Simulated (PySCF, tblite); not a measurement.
# H₄OF₃−, an ion with solvent molecules as drawn: NMR shifts, interaction energy, infrared bands, spin-spin couplings and core binding energies, part 3 of 4

tblite 0.8.0 and PySCF 2.14.0. Atoms count from 0, parts from 1. Earlier steps stand in the parts before.

### Step 6. Counterpoise and decomposition: PBE0-D3(BJ)/def2-TZVPD

The job: settings as JSON, then the geometry in Å.

```
{"job": {"kind": "inter", "xc": "PBE0", "basis": "def2-TZVPD", "disp": "d3bj"}, "charge": -1, "multiplicity": 1, "parts": [{"atoms": "0-1", "charge": -1, "multiplicity": 1}, {"atoms": "2-3", "charge": 0, "multiplicity": 1}, {"atoms": "4-5", "charge": 0, "multiplicity": 1}, {"atoms": "6-7", "charge": 0, "multiplicity": 1}]}
O      0.590645    -0.105440    -0.461447
H      0.275907    -0.189411     0.445378
F      2.162183    -2.241221     0.264970
H      1.240696    -0.831300    -0.484812
F      0.826873    -1.688940     2.114936
H      1.424056    -1.976047     1.356018
F      3.559284    -4.124981    -0.112891
H      2.973438    -3.341818     0.053168
```

With the program's defaults for keys left out, this is: PBE0-D3(BJ)/def2-TZVPD interaction energy, counterpoise and uncorrected, gas phase.

Output:

```text
part 1, own basis, geometry of the cluster
coarse grid: 1712 points
cycle   1  E = -75.5146410553  dE =  4.274e-02  |g| = 1.027e+00  |ddm| = 7.587e-01
cycle   2  E = -72.6590119553  dE =  2.856e+00  |g| = 3.023e+00  |ddm| = 3.739e+00
cycle   3  E = -75.7320192345  dE = -3.073e+00  |g| = 2.098e-01  |ddm| = 3.620e+00
cycle   4  E = -75.7463452148  dE = -1.433e-02  |g| = 3.985e-02  |ddm| = 2.030e-01
cycle   5  E = -75.7466429598  dE = -2.977e-04  |g| = 9.534e-03  |ddm| = 2.693e-02
cycle   6  E = -75.7466587847  dE = -1.582e-05  |g| = 3.279e-03  |ddm| = 4.957e-03
cycle   7  E = -75.7466605767  dE = -1.792e-06  |g| = 1.257e-03  |ddm| = 9.781e-04
final grid: 16584 points
cycle   8  E = -75.7466514661  dE =  6.585e-07  |g| = 8.504e-03  |ddm| = 7.647e-03
cycle   9  E = -75.7465950367  dE =  5.643e-05  |g| = 1.912e-02  |ddm| = 1.322e-02
cycle  10  E = -75.7466645386  dE = -6.950e-05  |g| = 3.502e-04  |ddm| = 9.508e-03
cycle  11  E = -75.7466645636  dE = -2.504e-08  |g| = 1.228e-05  |ddm| = 1.785e-04
cycle  12  E = -75.7466645637  dE = -6.413e-11  |g| = 5.069e-06  |ddm| = 1.632e-05
converged SCF energy = -75.7466645637

part 2, own basis, geometry of the cluster
coarse grid: 1712 points
cycle   1  E = -100.0134825091  dE = -3.237e-03  |g| = 7.925e-01  |ddm| = 5.427e-01
cycle   2  E = -98.2810453059  dE =  1.732e+00  |g| = 2.786e+00  |ddm| = 1.526e+00
cycle   3  E = -100.1901053757  dE = -1.909e+00  |g| = 2.609e-01  |ddm| = 1.155e+00
cycle   4  E = -100.1851739196  dE =  4.931e-03  |g| = 2.609e-01  |ddm| = 9.518e-02
cycle   5  E = -100.1927602888  dE = -7.586e-03  |g| = 1.889e-01  |ddm| = 3.626e-02
cycle   6  E = -100.2004340809  dE = -7.674e-03  |g| = 2.327e-03  |ddm| = 8.336e-02
cycle   7  E = -100.2004348150  dE = -7.341e-07  |g| = 1.089e-03  |ddm| = 8.055e-04
final grid: 16976 points
cycle   8  E = -100.2044144515  dE = -2.060e-06  |g| = 6.136e-03  |ddm| = 6.736e-03
cycle   9  E = -100.2043236115  dE =  9.084e-05  |g| = 2.198e-02  |ddm| = 1.255e-02
cycle  10  E = -100.2044228533  dE = -9.924e-05  |g| = 7.130e-04  |ddm| = 9.245e-03
cycle  11  E = -100.2044229728  dE = -1.195e-07  |g| = 2.598e-05  |ddm| = 3.502e-04
cycle  12  E = -100.2044229730  dE = -2.099e-10  |g| = 2.328e-05  |ddm| = 3.780e-05
converged SCF energy = -100.2044229730

part 3, own basis, geometry of the cluster
coarse grid: 1712 points
cycle   1  E = -100.3407731399  dE = -8.462e-02  |g| = 5.071e-01  |ddm| = 6.034e-01
cycle   2  E = -100.2826171757  dE =  5.816e-02  |g| = 8.299e-01  |ddm| = 5.535e-01
cycle   3  E = -100.3855378747  dE = -1.029e-01  |g| = 2.458e-02  |ddm| = 3.212e-01
cycle   4  E = -100.3856296435  dE = -9.177e-05  |g| = 5.698e-03  |ddm| = 1.085e-02
cycle   5  E = -100.3856334758  dE = -3.832e-06  |g| = 4.651e-04  |ddm| = 1.737e-03
final grid: 16976 points
cycle   6  E = -100.3880377439  dE = -2.578e-05  |g| = 8.773e-04  |ddm| = 8.384e-03
cycle   7  E = -100.3880377585  dE = -1.464e-08  |g| = 7.549e-04  |ddm| = 5.748e-04
cycle   8  E = -100.3880378271  dE = -6.856e-08  |g| = 2.884e-04  |ddm| = 3.784e-04
cycle   9  E = -100.3880378386  dE = -1.150e-08  |g| = 1.159e-05  |ddm| = 1.022e-04
cycle  10  E = -100.3880378386  dE = -1.819e-11  |g| = 2.040e-06  |ddm| = 4.871e-06
converged SCF energy = -100.3880378386

part 4, own basis, geometry of the cluster
coarse grid: 1712 points
cycle   1  E = -100.3443126403  dE = -7.741e-02  |g| = 5.043e-01  |ddm| = 6.065e-01
cycle   2  E = -100.2902357145  dE =  5.408e-02  |g| = 8.119e-01  |ddm| = 5.449e-01
cycle   3  E = -100.3880080105  dE = -9.777e-02  |g| = 2.433e-02  |ddm| = 3.145e-01
cycle   4  E = -100.3880970697  dE = -8.906e-05  |g| = 5.397e-03  |ddm| = 1.068e-02
cycle   5  E = -100.3881004780  dE = -3.408e-06  |g| = 4.388e-04  |ddm| = 1.636e-03
final grid: 16976 points
cycle   6  E = -100.3900867176  dE = -2.503e-05  |g| = 1.435e-03  |ddm| = 8.757e-03
cycle   7  E = -100.3900865213  dE =  1.963e-07  |g| = 1.861e-03  |ddm| = 1.158e-03
cycle   8  E = -100.3900870006  dE = -4.793e-07  |g| = 1.401e-04  |ddm| = 7.224e-04
cycle   9  E = -100.3900870033  dE = -2.666e-09  |g| = 1.609e-05  |ddm| = 4.966e-05
cycle  10  E = -100.3900870033  dE = -3.436e-11  |g| = 2.625e-06  |ddm| = 6.783e-06
converged SCF energy = -100.3900870033

part 1, own basis, relaxed alone
coarse grid: 1712 points
cycle   1  E = -75.5146887938  dE =  4.285e-02  |g| = 1.027e+00  |ddm| = 7.587e-01
cycle   2  E = -72.6588006334  dE =  2.856e+00  |g| = 3.023e+00  |ddm| = 3.739e+00
cycle   3  E = -75.7320841544  dE = -3.073e+00  |g| = 2.098e-01  |ddm| = 3.620e+00
cycle   4  E = -75.7464158640  dE = -1.433e-02  |g| = 3.984e-02  |ddm| = 2.030e-01
cycle   5  E = -75.7467135312  dE = -2.977e-04  |g| = 9.539e-03  |ddm| = 2.693e-02
cycle   6  E = -75.7467293711  dE = -1.584e-05  |g| = 3.280e-03  |ddm| = 4.959e-03
cycle   7  E = -75.7467311646  dE = -1.793e-06  |g| = 1.257e-03  |ddm| = 9.785e-04
final grid: 16584 points
cycle   8  E = -75.7466515910  dE =  5.413e-07  |g| = 8.397e-03  |ddm| = 7.525e-03
cycle   9  E = -75.7465965891  dE =  5.500e-05  |g| = 1.888e-02  |ddm| = 1.306e-02
cycle  10  E = -75.7466643372  dE = -6.775e-05  |g| = 3.456e-04  |ddm| = 9.387e-03
cycle  11  E = -75.7466643615  dE = -2.435e-08  |g| = 1.059e-05  |ddm| = 1.759e-04
cycle  12  E = -75.7466643616  dE = -5.662e-11  |g| = 4.450e-06  |ddm| = 1.570e-05
converged SCF energy = -75.7466643616

part 2, own basis, relaxed alone
coarse grid: 1712 points
cycle   1  E = -100.3539947316  dE = -3.656e-02  |g| = 4.958e-01  |ddm| = 6.250e-01
cycle   2  E = -100.3143551771  dE =  3.964e-02  |g| = 7.436e-01  |ddm| = 5.128e-01
cycle   3  E = -100.3937487708  dE = -7.939e-02  |g| = 2.286e-02  |ddm| = 2.894e-01
cycle   4  E = -100.3938244964  dE = -7.573e-05  |g| = 4.215e-03  |ddm| = 9.797e-03
cycle   5  E = -100.3938264909  dE = -1.995e-06  |g| = 3.559e-04  |ddm| = 1.250e-03
final grid: 16976 points
cycle   6  E = -100.3948400488  dE = -1.856e-05  |g| = 3.947e-03  |ddm| = 7.420e-03
cycle   7  E = -100.3948381728  dE =  1.876e-06  |g| = 5.427e-03  |ddm| = 3.312e-03
cycle   8  E = -100.3948421570  dE = -3.984e-06  |g| = 1.005e-04  |ddm| = 1.988e-03
cycle   9  E = -100.3948421583  dE = -1.311e-09  |g| = 1.799e-05  |ddm| = 3.970e-05
cycle  10  E = -100.3948421583  dE = -4.923e-11  |g| = 3.053e-06  |ddm| = 1.033e-05
converged SCF energy = -100.3948421583

part 3, own basis, relaxed alone: E = -100.3948421583 (as before)

part 4, own basis, relaxed alone: E = -100.3948421583 (as before)

cluster
final grid: 67512 points
cycle   1  E = -377.0931711724  dE = -4.046e-01  |g| = 2.608e-01  |ddm| = 1.365e+00
cycle   2  E = -377.1024100092  dE = -9.239e-03  |g| = 2.092e-01  |ddm| = 3.292e-01
cycle   3  E = -377.1077686395  dE = -5.359e-03  |g| = 8.333e-02  |ddm| = 1.170e-01
cycle   4  E = -377.1088039691  dE = -1.035e-03  |g| = 1.252e-02  |ddm| = 4.319e-02
cycle   5  E = -377.1088246516  dE = -2.068e-05  |g| = 7.567e-03  |ddm| = 1.027e-02
cycle   6  E = -377.1088323523  dE = -7.701e-06  |g| = 1.167e-03  |ddm| = 3.455e-03
cycle   7  E = -377.1088325521  dE = -1.998e-07  |g| = 2.482e-04  |ddm| = 7.179e-04
cycle   8  E = -377.1088325590  dE = -6.924e-09  |g| = 1.341e-04  |ddm| = 1.615e-04
cycle   9  E = -377.1088325617  dE = -2.652e-09  |g| = 1.326e-05  |ddm| = 6.684e-05
cycle  10  E = -377.1088325617  dE = -2.490e-11  |g| = 4.479e-06  |ddm| = 9.489e-06
converged SCF energy = -377.1088325617

part 1 in the basis of the cluster
final grid: 67512 points
cycle   1  E = -75.7469848874  dE = -3.094e-04  |g| = 4.627e-03  |ddm| = 4.913e-01
cycle   2  E = -75.7469788073  dE =  6.080e-06  |g| = 9.687e-03  |ddm| = 6.233e-02
cycle   3  E = -75.7469970057  dE = -1.820e-05  |g| = 5.282e-04  |ddm| = 1.382e-02
cycle   4  E = -75.7469973089  dE = -3.032e-07  |g| = 8.527e-05  |ddm| = 1.364e-02
cycle   5  E = -75.7469973148  dE = -5.895e-09  |g| = 1.461e-05  |ddm| = 1.486e-03
cycle   6  E = -75.7469973151  dE = -2.446e-10  |g| = 3.964e-06  |ddm| = 3.063e-04
converged SCF energy = -75.7469973151

part 2 in the basis of the cluster
final grid: 67512 points
cycle   1  E = -100.2046824022  dE = -2.850e-04  |g| = 1.761e-03  |ddm| = 3.105e-01
cycle   2  E = -100.2046827727  dE = -3.705e-07  |g| = 1.685e-03  |ddm| = 1.434e-02
cycle   3  E = -100.2046823740  dE =  3.988e-07  |g| = 2.242e-03  |ddm| = 1.787e-03
cycle   4  E = -100.2046833838  dE = -1.010e-06  |g| = 1.157e-04  |ddm| = 1.075e-03
cycle   5  E = -100.2046833872  dE = -3.396e-09  |g| = 5.036e-06  |ddm| = 6.606e-05
cycle   6  E = -100.2046833873  dE = -4.033e-11  |g| = 2.303e-06  |ddm| = 1.576e-05
converged SCF energy = -100.2046833873

part 3 in the basis of the cluster
final grid: 67512 points
cycle   1  E = -100.3881681762  dE = -1.326e-04  |g| = 7.220e-04  |ddm| = 2.639e-01
cycle   2  E = -100.3881683492  dE = -1.729e-07  |g| = 1.197e-04  |ddm| = 1.231e-02
cycle   3  E = -100.3881683487  dE =  4.722e-10  |g| = 1.501e-04  |ddm| = 7.170e-04
cycle   4  E = -100.3881683519  dE = -3.195e-09  |g| = 1.811e-05  |ddm| = 7.061e-05
cycle   5  E = -100.3881683519  dE = -4.260e-11  |g| = 6.864e-07  |ddm| = 1.114e-05
converged SCF energy = -100.3881683519

part 4 in the basis of the cluster
final grid: 67512 points
cycle   1  E = -100.3901874567  dE = -1.055e-04  |g| = 6.174e-04  |ddm| = 2.615e-01
cycle   2  E = -100.3901875849  dE = -1.281e-07  |g| = 1.093e-04  |ddm| = 1.233e-02
cycle   3  E = -100.3901875844  dE =  4.600e-10  |g| = 1.365e-04  |ddm| = 6.805e-04
cycle   4  E = -100.3901875870  dE = -2.617e-09  |g| = 1.496e-05  |ddm| = 7.331e-05
cycle   5  E = -100.3901875870  dE = -2.935e-11  |g| = 5.492e-07  |ddm| = 9.983e-06
converged SCF energy = -100.3901875870

Interaction energy (kcal/mol)
  counterpoise     -238.643
  uncorrected      -239.174
  dispersion part    -0.945
  deformation       126.704
  binding          -111.939

Decomposition of the uncorrected value (kcal/mol)
  electrostatic    -149.415
  Pauli             174.922
  orbital          -263.736
  dispersion         -0.945

Charge of each part in the cluster: -0.601 -0.189 -0.080 -0.129
```

It took 14 s on 1 thread of Intel Xeon 6975P-C, shared host; peak memory 0.7 GiB.

In short: -238.6 kcal/mol with counterpoise, basis-set superposition error 0.53.

At this geometry H3 has moved to O0 of another part (0.97 Å), so this energy is mostly that of cutting a chemical bond between strained fragments, not an intermolecular interaction.

### Step 7. Interaction energy: MP2/def2-TZVPD

The job: settings as JSON, then the geometry in Å.

```
{"job": {"kind": "inter", "xc": "MP2", "basis": "def2-TZVPD"}, "charge": -1, "multiplicity": 1, "parts": [{"atoms": "0-1", "charge": -1, "multiplicity": 1}, {"atoms": "2-3", "charge": 0, "multiplicity": 1}, {"atoms": "4-5", "charge": 0, "multiplicity": 1}, {"atoms": "6-7", "charge": 0, "multiplicity": 1}]}
O      0.590645    -0.105440    -0.461447
H      0.275907    -0.189411     0.445378
F      2.162183    -2.241221     0.264970
H      1.240696    -0.831300    -0.484812
F      0.826873    -1.688940     2.114936
H      1.424056    -1.976047     1.356018
F      3.559284    -4.124981    -0.112891
H      2.973438    -3.341818     0.053168
```

With the program's defaults for keys left out, this is: MP2/def2-TZVPD interaction energy, counterpoise and uncorrected, gas phase.

Output:

```text
part 1, own basis, geometry of the cluster
final grid: 16584 points
cycle   1  E = -75.2786537333  dE = -2.161e-01  |g| = 7.771e-01  |ddm| = 7.354e-01
cycle   2  E = -75.2925477081  dE = -1.389e-02  |g| = 8.050e-01  |ddm| = 8.012e-01
cycle   3  E = -75.4137948161  dE = -1.212e-01  |g| = 2.055e-02  |ddm| = 3.630e-01
cycle   4  E = -75.4139108859  dE = -1.161e-04  |g| = 8.181e-03  |ddm| = 2.681e-02
cycle   5  E = -75.4139258358  dE = -1.495e-05  |g| = 1.299e-03  |ddm| = 9.479e-03
cycle   6  E = -75.4139266577  dE = -8.219e-07  |g| = 3.521e-04  |ddm| = 2.588e-03
cycle   7  E = -75.4139267308  dE = -7.311e-08  |g| = 5.915e-05  |ddm| = 8.563e-04
cycle   8  E = -75.4139267343  dE = -3.516e-09  |g| = 1.912e-05  |ddm| = 1.335e-04
cycle   9  E = -75.4139267347  dE = -4.072e-10  |g| = 3.253e-06  |ddm| = 4.125e-05
converged SCF energy = -75.4139267347

part 2, own basis, geometry of the cluster
final grid: 16976 points
cycle   1  E = -99.7063003776  dE = -2.893e-01  |g| = 6.589e-01  |ddm| = 5.356e-01
cycle   2  E = -99.6849495634  dE =  2.135e-02  |g| = 9.600e-01  |ddm| = 7.211e-01
cycle   3  E = -99.8298516518  dE = -1.449e-01  |g| = 9.083e-02  |ddm| = 3.355e-01
cycle   4  E = -99.8329702196  dE = -3.119e-03  |g| = 5.458e-02  |ddm| = 6.132e-02
cycle   5  E = -99.8341700475  dE = -1.200e-03  |g| = 8.205e-03  |ddm| = 5.171e-02
cycle   6  E = -99.8342297094  dE = -5.966e-05  |g| = 1.686e-03  |ddm| = 1.449e-02
cycle   7  E = -99.8342311469  dE = -1.437e-06  |g| = 3.593e-04  |ddm| = 2.151e-03
cycle   8  E = -99.8342311739  dE = -2.705e-08  |g| = 2.109e-05  |ddm| = 2.483e-04
cycle   9  E = -99.8342311742  dE = -2.741e-10  |g| = 6.542e-06  |ddm| = 3.862e-05
converged SCF energy = -99.8342311742

part 3, own basis, geometry of the cluster
final grid: 16976 points
cycle   1  E = -100.0209790102  dE = -2.407e-01  |g| = 4.189e-01  |ddm| = 5.847e-01
cycle   2  E = -100.0441600812  dE = -2.318e-02  |g| = 2.706e-01  |ddm| = 2.737e-01
cycle   3  E = -100.0534648266  dE = -9.305e-03  |g| = 2.542e-02  |ddm| = 9.283e-02
cycle   4  E = -100.0536589689  dE = -1.941e-04  |g| = 8.665e-03  |ddm| = 1.487e-02
cycle   5  E = -100.0536950447  dE = -3.608e-05  |g| = 2.011e-03  |ddm| = 7.659e-03
cycle   6  E = -100.0536978219  dE = -2.777e-06  |g| = 3.032e-04  |ddm| = 2.801e-03
cycle   7  E = -100.0536978828  dE = -6.089e-08  |g| = 2.265e-05  |ddm| = 5.489e-04
cycle   8  E = -100.0536978830  dE = -2.156e-10  |g| = 2.658e-06  |ddm| = 2.819e-05
converged SCF energy = -100.0536978830

part 4, own basis, geometry of the cluster
final grid: 16976 points
cycle   1  E = -100.0247887007  dE = -2.290e-01  |g| = 4.153e-01  |ddm| = 5.875e-01
cycle   2  E = -100.0475150391  dE = -2.273e-02  |g| = 2.634e-01  |ddm| = 2.697e-01
cycle   3  E = -100.0562875567  dE = -8.773e-03  |g| = 2.503e-02  |ddm| = 9.054e-02
cycle   4  E = -100.0564647238  dE = -1.772e-04  |g| = 8.205e-03  |ddm| = 1.435e-02
cycle   5  E = -100.0564962885  dE = -3.156e-05  |g| = 1.916e-03  |ddm| = 7.147e-03
cycle   6  E = -100.0564987596  dE = -2.471e-06  |g| = 2.890e-04  |ddm| = 2.631e-03
cycle   7  E = -100.0564988150  dE = -5.535e-08  |g| = 2.174e-05  |ddm| = 5.259e-04
cycle   8  E = -100.0564988152  dE = -2.057e-10  |g| = 2.593e-06  |ddm| = 2.735e-05
converged SCF energy = -100.0564988152

part 1, own basis, relaxed alone
final grid: 16584 points
cycle   1  E = -75.2786662593  dE = -2.159e-01  |g| = 7.770e-01  |ddm| = 7.354e-01
cycle   2  E = -75.2925777026  dE = -1.391e-02  |g| = 8.049e-01  |ddm| = 8.012e-01
cycle   3  E = -75.4137993676  dE = -1.212e-01  |g| = 2.055e-02  |ddm| = 3.630e-01
cycle   4  E = -75.4139154001  dE = -1.160e-04  |g| = 8.180e-03  |ddm| = 2.681e-02
cycle   5  E = -75.4139303422  dE = -1.494e-05  |g| = 1.298e-03  |ddm| = 9.480e-03
cycle   6  E = -75.4139311626  dE = -8.204e-07  |g| = 3.512e-04  |ddm| = 2.588e-03
cycle   7  E = -75.4139312352  dE = -7.267e-08  |g| = 5.879e-05  |ddm| = 8.561e-04
cycle   8  E = -75.4139312387  dE = -3.467e-09  |g| = 1.904e-05  |ddm| = 1.330e-04
cycle   9  E = -75.4139312391  dE = -4.033e-10  |g| = 3.254e-06  |ddm| = 4.102e-05
converged SCF energy = -75.4139312391

part 2, own basis, relaxed alone
final grid: 16976 points
cycle   1  E = -100.0370459613  dE = -1.656e-01  |g| = 4.009e-01  |ddm| = 6.030e-01
cycle   2  E = -100.0578327080  dE = -2.079e-02  |g| = 2.338e-01  |ddm| = 2.534e-01
cycle   3  E = -100.0645969172  dE = -6.764e-03  |g| = 2.358e-02  |ddm| = 8.101e-02
cycle   4  E = -100.0647148305  dE = -1.179e-04  |g| = 6.219e-03  |ddm| = 1.255e-02
cycle   5  E = -100.0647306689  dE = -1.584e-05  |g| = 1.464e-03  |ddm| = 5.140e-03
cycle   6  E = -100.0647319524  dE = -1.284e-06  |g| = 2.296e-04  |ddm| = 1.856e-03
cycle   7  E = -100.0647319870  dE = -3.458e-08  |g| = 1.959e-05  |ddm| = 4.222e-04
cycle   8  E = -100.0647319872  dE = -1.848e-10  |g| = 2.363e-06  |ddm| = 2.496e-05
converged SCF energy = -100.0647319872

part 3, own basis, relaxed alone: E = -100.0647319872 (as before)

part 4, own basis, relaxed alone: E = -100.0647319872 (as before)

cluster
final grid: 6824 points
cycle   1  E = -375.7286960746  dE = -3.650e-01  |g| = 2.784e-01  |ddm| = 9.977e-01
cycle   2  E = -375.7658826563  dE = -3.719e-02  |g| = 1.057e-01  |ddm| = 3.304e-01
cycle   3  E = -375.7725151633  dE = -6.633e-03  |g| = 4.051e-02  |ddm| = 1.714e-01
cycle   4  E = -375.7731105717  dE = -5.954e-04  |g| = 1.467e-02  |ddm| = 4.535e-02
cycle   5  E = -375.7731810642  dE = -7.049e-05  |g| = 2.932e-03  |ddm| = 1.661e-02
cycle   6  E = -375.7731854653  dE = -4.401e-06  |g| = 7.777e-04  |ddm| = 5.962e-03
cycle   7  E = -375.7731856392  dE = -1.739e-07  |g| = 3.239e-04  |ddm| = 1.049e-03
cycle   8  E = -375.7731856666  dE = -2.740e-08  |g| = 5.954e-05  |ddm| = 3.606e-04
cycle   9  E = -375.7731856682  dE = -1.559e-09  |g| = 1.492e-05  |ddm| = 9.960e-05
cycle  10  E = -375.7731856683  dE = -7.338e-11  |g| = 5.954e-06  |ddm| = 2.496e-05
converged SCF energy = -375.7731856683

part 1 in the basis of the cluster
final grid: 6824 points
cycle   1  E = -75.4140214876  dE = -7.546e-05  |g| = 2.342e-03  |ddm| = 2.305e-01
cycle   2  E = -75.4140248752  dE = -3.388e-06  |g| = 5.809e-04  |ddm| = 4.118e-02
cycle   3  E = -75.4140251544  dE = -2.793e-07  |g| = 3.007e-04  |ddm| = 1.149e-02
cycle   4  E = -75.4140251754  dE = -2.091e-08  |g| = 5.304e-05  |ddm| = 8.924e-04
cycle   5  E = -75.4140251789  dE = -3.559e-09  |g| = 1.652e-05  |ddm| = 6.774e-04
cycle   6  E = -75.4140251793  dE = -3.751e-10  |g| = 4.401e-06  |ddm| = 1.380e-04
converged SCF energy = -75.4140251793

part 2 in the basis of the cluster
final grid: 6824 points
cycle   1  E = -99.8344932682  dE = -2.667e-04  |g| = 4.090e-03  |ddm| = 2.927e-01
cycle   2  E = -99.8344991269  dE = -5.859e-06  |g| = 7.686e-04  |ddm| = 4.013e-02
cycle   3  E = -99.8344993362  dE = -2.093e-07  |g| = 3.397e-04  |ddm| = 6.754e-03
cycle   4  E = -99.8344993574  dE = -2.119e-08  |g| = 1.073e-04  |ddm| = 2.197e-04
cycle   5  E = -99.8344993610  dE = -3.673e-09  |g| = 3.235e-05  |ddm| = 1.685e-04
cycle   6  E = -99.8344993622  dE = -1.179e-09  |g| = 1.211e-05  |ddm| = 7.521e-05
cycle   7  E = -99.8344993625  dE = -2.675e-10  |g| = 7.338e-06  |ddm| = 3.051e-05
converged SCF energy = -99.8344993625

part 3 in the basis of the cluster
final grid: 6824 points
cycle   1  E = -100.0538265049  dE = -1.286e-04  |g| = 2.284e-03  |ddm| = 2.503e-01
cycle   2  E = -100.0538279994  dE = -1.495e-06  |g| = 3.031e-04  |ddm| = 3.134e-02
cycle   3  E = -100.0538280371  dE = -3.771e-08  |g| = 2.762e-05  |ddm| = 4.889e-03
cycle   4  E = -100.0538280374  dE = -3.112e-10  |g| = 6.343e-06  |ddm| = 2.544e-04
converged SCF energy = -100.0538280374

part 4 in the basis of the cluster
final grid: 6824 points
cycle   1  E = -100.0565993891  dE = -1.011e-04  |g| = 2.002e-03  |ddm| = 2.577e-01
cycle   2  E = -100.0566005617  dE = -1.173e-06  |g| = 2.688e-04  |ddm| = 3.431e-02
cycle   3  E = -100.0566005905  dE = -2.882e-08  |g| = 2.365e-05  |ddm| = 5.541e-03
cycle   4  E = -100.0566005907  dE = -1.943e-10  |g| = 7.478e-06  |ddm| = 2.618e-04
converged SCF energy = -100.0566005907

Interaction energy (kcal/mol)
  counterpoise     -223.655
  uncorrected      -227.305
  dispersion part     0.000
  deformation       121.217
  binding          -102.438

Decomposition of the uncorrected value (kcal/mol)
  electrostatic    -159.262
  Pauli             155.912
  orbital          -256.952
  dispersion          0.000
  correlation        32.996

Charge of each part in the cluster: -0.637 -0.187 -0.071 -0.105
```

It took 4.3 s on 1 thread of Intel Xeon 6975P-C, shared host; peak memory 0.44 GiB.

In short: -223.7 kcal/mol with counterpoise, basis-set superposition error 3.65.

At this geometry H3 has moved to O0 of another part (0.97 Å), so this energy is mostly that of cutting a chemical bond between strained fragments, not an intermolecular interaction.

[end of part 3 of 4]
